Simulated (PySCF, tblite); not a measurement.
# C₄H₁₀: bond homolysis, part 3 of 3

tblite 0.8.0 and PySCF 2.14.0. Atoms count from 0.

### 25 Single point (CH3 radical): LDA/6-31G

Geometry: GFN2-xTB.

The job: settings as JSON, then the geometry in Å.

```
{"job": {"kind": "sp", "xc": "LDA", "basis": "6-31G", "grid": 4}, "charge": 0, "multiplicity": 2}
C      2.148478    -0.598036     0.298114
H      2.231181     0.147114    -0.461545
H      2.417996    -0.365818     1.304479
H      1.792425    -1.574100     0.052695
```

Log:

```text
coarse grid: 2952 points
cycle   1  E = -39.3993732933  dE = -1.235e-01  |g| = 1.924e-01  |ddm| = 1.079e+00
cycle   2  E = -39.3875260361  dE =  1.185e-02  |g| = 2.422e-01  |ddm| = 3.947e-01
cycle   3  E = -39.4212220417  dE = -3.370e-02  |g| = 3.803e-03  |ddm| = 2.188e-01
cycle   4  E = -39.4212404168  dE = -1.838e-05  |g| = 7.065e-04  |ddm| = 7.697e-03
cycle   5  E = -39.4212410751  dE = -6.583e-07  |g| = 6.506e-05  |ddm| = 1.473e-03
final grid: 75736 points
cycle   6  E = -39.4129159570  dE = -1.041e-06  |g| = 2.230e-03  |ddm| = 3.763e-03
cycle   7  E = -39.4129142243  dE =  1.733e-06  |g| = 2.838e-03  |ddm| = 4.328e-03
cycle   8  E = -39.4129186821  dE = -4.458e-06  |g| = 1.989e-05  |ddm| = 2.441e-03
cycle   9  E = -39.4129186824  dE = -3.152e-10  |g| = 2.540e-06  |ddm| = 2.608e-05
converged SCF energy = -39.4129186824
```

Run time: 0.51 s. Hardware: 1 thread of Arm Neoverse V1, shared host.

### 26 Single point (C₃H₇ radical): LDA/6-31G

Geometry: GFN2-xTB.

The job: settings as JSON, then the geometry in Å.

```
{"job": {"kind": "sp", "xc": "LDA", "basis": "6-31G", "grid": 4}, "charge": 0, "multiplicity": 2}
C      0.288016     0.000023     0.674722
C     -0.473267    -0.195865    -0.569449
C     -1.949089     0.234344    -0.414743
H      0.720780     0.954248     0.904517
H      0.276934    -0.749192     1.442315
H     -0.460379    -1.250414    -0.857917
H     -0.034959     0.394070    -1.378987
H     -2.007889     1.285987    -0.145565
H     -2.482965     0.080198    -1.349499
H     -2.430386    -0.349626     0.365767
```

Log:

```text
coarse grid: 7600 points
cycle   1  E = -117.2377313474  dE =  2.434e-02  |g| = 3.428e-01  |ddm| = 1.852e+00
cycle   2  E = -117.1640564140  dE =  7.367e-02  |g| = 4.998e-01  |ddm| = 9.271e-01
cycle   3  E = -117.3051545931  dE = -1.411e-01  |g| = 2.388e-02  |ddm| = 5.678e-01
cycle   4  E = -117.3053635934  dE = -2.090e-04  |g| = 1.539e-02  |ddm| = 4.914e-02
cycle   5  E = -117.3054934379  dE = -1.298e-04  |g| = 1.563e-03  |ddm| = 1.690e-02
cycle   6  E = -117.3054949844  dE = -1.546e-06  |g| = 9.456e-04  |ddm| = 4.172e-03
final grid: 195784 points
cycle   7  E = -117.2800127929  dE = -4.925e-06  |g| = 3.062e-03  |ddm| = 9.777e-03
cycle   8  E = -117.2800069437  dE =  5.849e-06  |g| = 4.480e-03  |ddm| = 7.886e-03
cycle   9  E = -117.2800178795  dE = -1.094e-05  |g| = 1.548e-04  |ddm| = 4.746e-03
cycle  10  E = -117.2800178904  dE = -1.092e-08  |g| = 5.868e-05  |ddm| = 1.989e-04
cycle  11  E = -117.2800178923  dE = -1.942e-09  |g| = 7.554e-06  |ddm| = 7.843e-05
converged SCF energy = -117.2800178923
```

Wall time 3.1 s (1 thread of Arm Neoverse V1, shared host).

### 27 Bond homolysis: LDA/6-31G

This step combines the energies above: geometries from GFN2-xTB, zero-point and thermal terms from GFN2-xTB.

The job: settings as JSON, then the geometry in Å.

```
{"job": {"kind": "bd", "cap": 8, "level": {"xc": "LDA", "basis": "6-31G", "grid": 4}}, "charge": 0, "multiplicity": 1}
C      1.872850    -0.514970     0.358819
C      0.440072    -0.063519     0.614339
C     -0.440353    -0.223241    -0.622733
C     -1.872395     0.228837    -0.364253
H      2.322752     0.074414    -0.437284
H      2.477822    -0.398163     1.255199
H      1.896189    -1.561667     0.062717
H      0.439174     0.984500     0.922977
H      0.016425    -0.648650     1.433847
H     -0.440944    -1.271570    -0.930280
H     -0.017769     0.361324    -1.443147
H     -1.895792     1.276985    -0.072949
H     -2.480390     0.107049    -1.257839
H     -2.318997    -0.357252     0.436256
```

Output (the driver's rows laid out field by field):

```text
homolysis bond by bond, LDA/6-31G // GFN2-xTB

row 1
  atoms                   0 4
  elements                C H
  length                  1.0879
  fragments               formula C4H9, charge 0, multiplicity 2, smiles [CH2]CCC, kept yes, pieces 1, point_group C1, largest_spin C 0.983; formula H, charge 0, multiplicity 2, smiles [H], kept yes, pieces 1
  electronic              497.73
  zero_kelvin             455.77
  enthalpy                463.43
  free_energy             423.02

row 2
  atoms                   1 7
  elements                C H
  length                  1.0925
  fragments               formula C4H9, charge 0, multiplicity 2, smiles C[CH]CC, kept yes, pieces 1, point_group C1, largest_spin C 0.906; formula H, charge 0, multiplicity 2, smiles [H], kept yes, pieces 1
  electronic              476.28
  zero_kelvin             433.99
  enthalpy                442.35
  free_energy             399.02

row 3
  atoms                   1 2
  elements                C C
  length                  1.5268
  fragments               formula C2H5, charge 0, multiplicity 2, smiles [CH2]C, kept yes, pieces 1, point_group Cs, largest_spin C 0.985; formula C2H5, charge 0, multiplicity 2, smiles [CH2]C, kept yes, pieces 1, point_group Cs, largest_spin C 0.985
  electronic              462.43
  zero_kelvin             424.19
  enthalpy                432.81
  free_energy             369.09

row 4
  atoms                   0 1
  elements                C C
  length                  1.5238
  fragments               formula CH3, charge 0, multiplicity 2, smiles [CH3], kept yes, pieces 1, point_group D3h, largest_spin C 1.08; formula C3H7, charge 0, multiplicity 2, smiles [CH2]CC, kept yes, pieces 1, point_group Cs, largest_spin C 0.982
  electronic              485.62
  zero_kelvin             447.27
  enthalpy                456.16
  free_energy             400.1
```

Wall time 18 s (1 thread of Arm Neoverse V1, shared host).

Dissociation energies (kJ/mol, gas phase, 298 K for the thermal columns):

| bond | fragments | electronic | enthalpy | free energy |
| --- | --- | --- | --- | --- |
| C0–H4 | [CH2]CCC + [H] | 497.7 | 463.4 | 423.0 |
| C1–H7 | C[CH]CC + [H] | 476.3 | 442.4 | 399.0 |
| C1–C2 | [CH2]C + [CH2]C | 462.4 | 432.8 | 369.1 |
| C0–C1 | [CH3] + [CH2]CC | 485.6 | 456.2 | 400.1 |

### 28 Summary of results

What follows sums up all 3 parts.

| quantity | value |
| --- | --- |
| strongest single infrared mode (GFN2-xTB) | 3032 cm⁻¹, 119 km/mol |
| zero-point energy (GFN2-xTB) | 82.1 kcal/mol |
| bond enthalpy (ΔH), C0–H4 (B3LYP-D3(BJ)/def2-TZVP) | 413.3 kJ/mol |
| bond enthalpy (ΔH), C1–H7 (B3LYP-D3(BJ)/def2-TZVP) | 398.4 kJ/mol |
| bond enthalpy (ΔH), C1–C2 (B3LYP-D3(BJ)/def2-TZVP) | 340.2 kJ/mol |
| bond enthalpy (ΔH), C0–C1 (B3LYP-D3(BJ)/def2-TZVP) | 354.1 kJ/mol |
| bond enthalpy (ΔH), C0–H4 (LDA/6-31G) | 463.4 kJ/mol |
| bond enthalpy (ΔH), C1–H7 (LDA/6-31G) | 442.4 kJ/mol |

No mode is imaginary among the 36: a minimum at this level. Unscaled tight-binding wavenumbers are off by several per cent, some by more. Its intensities can rank the bands wrongly. At B3LYP-D3(BJ)/def2-TZVP the bond enthalpy (ΔH) runs from 340.2 kJ/mol (C1–C2) to 413.3 kJ/mol (C0–H4). At LDA/6-31G the bond enthalpy (ΔH) runs from 432.8 kJ/mol (C1–C2) to 463.4 kJ/mol (C0–H4).
